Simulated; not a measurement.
Consider the formal hydrolysis of a C–N bond: `N=C(F)CN` + H₂O → `N=C(F)CO` + NH₃.

Computed with an electronic-structure code on PBE0-D4/def2-TZVP structures; ΔE is electronic, products minus reactants. CBS: MP2 limit from def2 TZ/QZ plus the TZ coupled-cluster correction, frozen cores. This one scheme is used for every species. DFT in def2-TZVPP. B3LYP here is the variant with VWN-RPA as its local correlation; programs differ in this. HSE06 is defined as in plane-wave codes. Each species was taken in one conformer, which may not be the lowest.

| level | ΔE (kJ/mol) | difference from CCSD(T)/CBS |
| --- | --- | --- |
| LDA (SPW92) | 21.3 | -2.9 |
| PBE-D4 | 21.1 | -3.1 |
| BLYP-D4 | 19.5 | -4.7 |
| r2SCAN-D4 | 20.0 | -4.2 |
| B97M-V | 17.8 | -6.4 |
| B3LYP-D4 | 20.1 | -4.1 |
| r2SCANh-D4 | 20.6 | -3.6 |
| r2SCAN0-D4 | 21.4 | -2.8 |
| HSE06-D4 | 22.1 | -2.1 |
| BHLYP-D4 | 20.0 | -4.2 |
| CAM-B3LYP-D4 | 19.4 | -4.8 |
| ωB97X-V | 20.3 | -3.9 |
| ωB97M-V | 20.9 | -3.3 |
| B2PLYP | 20.3 | -3.9 |
| PBE | 19.6 | -4.6 |
| revPBE | 18.8 | -5.4 |
| r2SCAN | 19.5 | -4.7 |
| PBE0 | 21.0 | -3.2 |
| B3LYP | 17.7 | -6.5 |
| r2SCANh | 20.1 | -4.1 |
| HSE06 | 20.9 | -3.3 |
| BHLYP | 18.3 | -5.9 |
| CAM-B3LYP | 18.0 | -6.2 |
| LC-ωPBE | 21.5 | -2.7 |
| RPA@PBE/def2-TZVPP | 21.3 | -2.9 |
| HF/def2-SVP | 19.4 | -4.8 |
| MP2/def2-SVP | 27.7 | 3.5 |
| CCSD/def2-SVP | 24.1 | -0.1 |
| CCSD(T)/def2-SVP | 24.3 | 0.1 |
| HF/def2-TZVPP | 16.6 | -7.6 |
| MP2/def2-TZVPP | 26.1 | 1.9 |
| SCS-MP2/def2-TZVPP | 23.4 | -0.8 |
| CCSD/def2-TZVPP | 22.1 | -2.1 |
| CCSD(T)/def2-TZVPP | 22.5 | -1.7 |
| HF/def2-QZVPP | 16.3 | -7.9 |
| MP2/def2-QZVPP | 27.0 | 2.8 |
| SCS-MP2/def2-QZVPP | 24.4 | 0.2 |
| HF/CBS(def2) | 16.2 | -8.0 |
| MP2/CBS(def2) | 27.8 | 3.6 |
| CCSD/CBS(def2) | 23.8 | -0.4 |
| CCSD(T)/CBS | 24.2 | 0 |

Largest T1 diagnostic among the species: 0.012.

In def2-TZVPP, CCSD(T) changes the Hartree–Fock value by +5.9 kJ/mol (the triples alone add +0.4 kJ/mol) and MP2 changes it by +9.5 kJ/mol. Leaving LDA and LC-ωPBE aside and taking each functional with its dispersion term where it has one, the values, not all of them listed here, spread over 5.7 kJ/mol, from B97M-V to PBE-QIDH.

CCSD(T)/CBS has its own doubt, a few kJ/mol and more with outer-core shells, so smaller differences from it don't rank the levels.

Wall times of runs on species here (3 to 10 atoms): BLYP-D4/def2-TZVPP single point (4 runs), 0.2 to 2.6 s each; BHLYP-D4/def2-TZVPP single point (4 runs), 0.25 to 3.3 s each; r2SCANh-D4/def2-TZVPP single point (4 runs), 0.4 to 5.5 s each; B97M-V/def2-TZVPP single point (4 runs), 0.55 to 9.5 s each; wB97M-V/def2-TZVPP single point (4 runs), 0.55 to 11 s each; CCSD(T)/def2-TZVPP single point (4 runs), 0.3 s to 2.3 min each. They ran on 2 to 4 threads of AMD EPYC 7R13 or Arm Neoverse V1 (where recorded). Some hosts were shared with other jobs. The program was a development build.
